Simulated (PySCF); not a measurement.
Species: C4H11P.
Bonds: C1–C2, C2–P3, P3–C4, C4–C5. Hydrogens: H6, H7, H8 on C1; H9, H10 on C2; H11 on P3; H12, H13 on C4; H14, H15, H16 on C5.

Method: PBE0-D3(BJ)/def2-SVP geometry optimisation, gas phase (PySCF 2.14.0).

Question: What internal coordinates does the optimisation give?

Answer: 
```
                  bond  length (pm)   order
          C1–C2, C4–C5        152.2  single
          C2–P3, P3–C4        186.3  single
C1–H6 and 5 like bonds        110.1  single
C2–H9 and 3 like bonds        110.3  single
                P3–H11        143.2  single
```

Bonds in one row agree within 1 pm and their mean is given. Orders are formal, as drawn. A selection of angles:
```
    angle  degrees
 C2–C1–H6    111.4
 H6–C1–H7    107.7
 C1–C2–P3    112.4
 C1–C2–H9    110.9
C1–C2–H10    110.1
 P3–C2–H9    110.3
P3–C2–H10    106.2
H9–C2–H10    106.6
 C2–P3–C4    100.1
C2–P3–H11     96.8
```

Dihedral angles: C1–C2–P3–C4 169° (antiperiplanar); C2–P3–C4–C5 -169° (antiperiplanar).

Of the pairs four or more bonds apart, H9···H13 is among the closest relative to their van der Waals radii: 2.50 Å, 104 % of the sum of Bondi's values. P3 (phosphine phosphorus) is pyramidal (angles 100.1°, 96.8° and 96.8°, sum 293.7°, 0.83 Å off the plane of its three neighbours).

Point group: Cs (tolerance 0.08 Å). Stationary, but not proved a minimum. The numbers are those of one conformer.

Run time: the PBE0-D3(BJ)/def2-SVP geometry optimisation behind this (16 atoms in its input) took 15 s of wall time on one thread of AMD EPYC 9R45, with a peak memory of 0.54 GiB. The host was shared with other jobs, which can slow a run.
